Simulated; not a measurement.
Input file for the program: U-CCSD(T)/aug-cc-pVTZ on CF, 2S+1 = 2, a spin state set in the input, which need not be the lowest, a point of a bond scan (R = 1.273 Å).

Input:
```yaml
crystal:
  periodic: [false, false, false]
  atoms:
    - {symbol: C, position_ang: [0.00000000, 0.00000000, 0.00000000]}
    - {symbol: F, position_ang: [0.00000000, 0.00000000, 1.27333300]}
basis:
  gaussian:
    orbitals: aug-cc-pVTZ
    pivot_positions_ang: [[0.00000000, 0.00000000, 0.00000000], [0.00000000, 0.00000000, 1.27333300]]
magnetization: {spin_polarized: true, initial_magnetization: 1}
correlation: {method: ccsd_t, electrons: outside_noble_gas}
output: {orbitals: {seedname: ./end}}
```

The head of its log:

```
WARN dft: RAYON_NUM_THREADS=1 ignored (pool sized by the plan → 1); use --threads N
Functional definition: HF
integrals: 0.14 GiB planned
653 factors; integrals over basis functions are off by at most 4.0e-4 eV
mean field: 0.17 GiB planned
mean field evaluation 1: about -3733.1263 eV, gradient 1.3e1 eV
mean field evaluation 2: about -3733.1264 eV, gradient 1.3e1 eV
mean field evaluation 4: about -3734.0649 eV, gradient 2.5e0 eV
mean field evaluation 8: about -3734.1339 eV, gradient 4.5e-2 eV
mean field evaluation 16: about -3734.0647 eV, gradient 2.5e0 eV
mean field evaluation 32: about -3734.1339 eV, gradient 5.9e-3 eV
mean field evaluation 64: about -3734.1339 eV, gradient 2.3e-2 eV
mean field -3734.13388046 eV, -137.2268890201 hartree, gradient 6.5e-7 eV, S^2 0.762663; 5 other end points of the search recorded, 0 dependent functions left out
2 core orbitals not correlated
reference -3734.13388046 eV, -137.2268890201 hartree; 6, 5 occupied and 84, 85 virtual orbitals, 653 factors
```

Task: Give the final energy of this run.

Result: -137.6144 hartree (reference determinant -137.2269, T1 diagnostic 0.020).
